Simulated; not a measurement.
Input file:

```yaml
crystal:
  periodic: [false, false, false]
  atoms:
    - {symbol: C, position_ang: [0.000000, 0.000000, 0.568010]}
    - {symbol: Li, position_ang: [0.000000, 0.000000, -1.341005]}
    - {symbol: H, position_ang: [0.000000, 0.876160, 1.233065]}
    - {symbol: H, position_ang: [0.000000, -0.876160, 1.233065]}
basis:
  gaussian: {orbitals: 6-31G}
magnetization: {spin_polarized: false, initial_magnetization: 1}
correlation: {method: ccsd, electrons: all}
scf: {lower_state_search: off}
```

```sh
$ dft run in.yaml --threads 1 --pin off --events-out ev --progress --plain --max-ram 2393MiB
```

Log:

```
these checks for a lower state are left out or cut short: stability, starts, cluster_reference, orbital_swaps, neighbouring_geometries, increment
317 factors; integrals over basis functions are off by at most 2.7e-4 eV
mean field evaluation 1: about -1261.0182 eV, gradient 1.8e1 eV
mean field evaluation 2: about -1261.0321 eV, gradient 1.8e1 eV
mean field evaluation 4: about -1261.8826 eV, gradient 6.8e0 eV
mean field evaluation 8: about -1262.0821 eV, gradient 4.8e-2 eV
mean field -1262.08151388 eV, -46.3806401655 hartree, gradient 4.6e-6 eV, S^2 0.750000; 0 other end points of the search recorded, 0 dependent functions left out
reference -1262.08151388 eV, -46.3806401655 hartree; 6, 5 occupied and 16, 17 virtual orbitals, 317 factors
second order -2.21435731 eV of doubles, -0.02779857 eV of singles
cycle   1  -2.53426863 eV  change   -2.9e-1 eV  update   5.1e-2
cycle   2  -2.67863449 eV  change   -1.4e-1 eV  update   2.3e-2
cycle   3  -2.70186312 eV  change   -2.3e-2 eV  update   1.1e-2
cycle   4  -2.70021291 eV  change    1.7e-3 eV  update   5.3e-3
cycle   5  -2.69952627 eV  change    6.9e-4 eV  update   2.5e-3
cycle   6  -2.70040207 eV  change   -8.8e-4 eV  update   1.2e-3
cycle   7  -2.70061541 eV  change   -2.1e-4 eV  update   6.5e-4
cycle   8  -2.70075378 eV  change   -1.4e-4 eV  update   3.3e-4
cycle   9  -2.70084048 eV  change   -8.7e-5 eV  update   1.7e-4
cycle  10  -2.70083398 eV  change    6.5e-6 eV  update   7.5e-5
cycle  11  -2.70084133 eV  change   -7.3e-6 eV  update   3.2e-5
cycle  12  -2.70083365 eV  change    7.7e-6 eV  update   1.2e-5
Total energy: -1264.78234753 eV, -46.4798939716 hartree
Checks for a lower state left out: stability, starts, cluster_reference, orbital_swaps, neighbouring_geometries, increment
```

Ran on 1 thread of Arm Neoverse V1, shared host: 0.3 s wall, 0.07 GiB peak host memory.
